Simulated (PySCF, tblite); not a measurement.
Complex of cyanoacetylene and ammonia

A gas-phase complex of cyanoacetylene and ammonia; neutral, singlet. The structure comes from a short search (6 tight-binding starts) and was relaxed by PBE0-D3(BJ)/def2-SVPD; another way of binding may lie lower. Frequencies by PBE0-D3(BJ)/def2-SVPD show no clear imaginary mode.

| part | name | SMILES | atoms | charge | multiplicity |
| --- | --- | --- | --- | --- | --- |
| 1 | cyanoacetylene | C#CC#N | 1–5 | 0 | 1 |
| 2 | ammonia | N | 6–9 | 0 | 1 |

```
atom  part   x (Å)   y (Å)   z (Å)
  C1     1  -0.253   0.704  -0.451
  C2     1   0.555   0.075   0.200
  C3     1   1.473  -0.635   0.939
  N4     1   2.250  -1.234   1.561
  H5     1  -0.978   1.268  -1.041
  N6     2  -2.353   2.335  -2.190
  H7     2  -2.384   1.993  -3.147
  H8     2  -3.299   2.268  -1.822
  H9     2  -2.126   3.325  -2.238
```

Contacts between parts, classed by geometry: H5···N6 2.086 Å (C–H hydrogen bond, 179°).

Interaction energies are complex less parts, with the parts frozen as they stand in it; counterpoise-corrected, in kcal/mol (PySCF).

Q: How strongly do the parts interact, level by level?

A: 
```
                  level  interaction  superposition error removed
wB97M-D3(BJ)/def2-TZVPD        -6.20                        -0.26
 PBE0-D3(BJ)/def2-TZVPD        -6.86                        -0.22
```

Q: What holds them together? Decompose the wB97M-D3(BJ)/def2-TZVPD energy: frozen parts, their antisymmetrised product, then relaxation.

A: electrostatic -10.3, Pauli repulsion +8.8, orbital relaxation -4.2, dispersion correction -0.8 kcal/mol, which sum to the value before the counterpoise correction; the Pauli term holds the exchange-correlation of the frozen density too. Of the attraction, 67 % is electrostatic, 27 % is orbital relaxation, 5 % is dispersion correction.

The parts were also relaxed and run alone, at the levels used for the complex: vibrations by PBE0-D3(BJ)/def2-SVPD; shieldings by PBE0/pcSseg-2.

Q: How do these values change when the complex forms?

A: 
```tsv
property	alone	in the complex	change
C1–H5 bond (Å)	1.075	1.092	+0.017
stretch carried by H5 (cm⁻¹, harmonic)	3469	3199	-270
its infrared intensity (km/mol)	90	805	
shielding of H5 (ppm)	29.63	25.06	-4.57
shielding of N6 (ppm)	262.5	251.8	-10.7
shielding of C1 (ppm)	108.2	98.2	-10.0
```

Timing (inputs of 9 atoms): on one thread of Arm Neoverse V2, for example, PBE0/pcSseg-2 NMR shielding in PySCF, 25 s. The hosts were shared with other jobs, which can slow a run.
